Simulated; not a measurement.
The input (input.yaml):

```yaml
crystal:
  periodic: [false, false, false]
  atoms:
    - { symbol: B, position_ang: [0.0, 0.0, 0.0] }
    - { symbol: "N", position_ang: [1.0346, 0.0, 1.4114] }
    - { symbol: H, position_ang: [0.1576, -0.2713, 1.9414] }
    - { symbol: H, position_ang: [1.9116, 0.2713, 1.9414] }
    - { symbol: H, position_ang: [1.3899, 0.0, -0.0116] }
    - { symbol: F, position_ang: [-1.1431, 0.0, -0.66] }
basis:
  gaussian: { orbitals: def2-SVP }
hamiltonian:
  xc: pbe0
relax:
  f_tol: 0.15
  max_steps: 25
  restrain:
    - { distance: [1, 4], at: 1.06, k: 30.0 }
    - { distance: [0, 1], at: 2.75, k: 30.0 }
    - { distance: [0, 4], at: 2.39, k: 30.0 }
```

Run as:

```bash
$ dft run input.yaml --threads 1 --pin off --max-ram 2048MiB --backend cpu --events-out ev --progress --plain --runs-dir out
```

Hardware: 1 thread of Arm Neoverse V1, on a shared host.

Task: Roughly how long does this run take, and how much memory?

Result: 20 s, with a peak of 0.12 GiB, for 14 ionic steps.
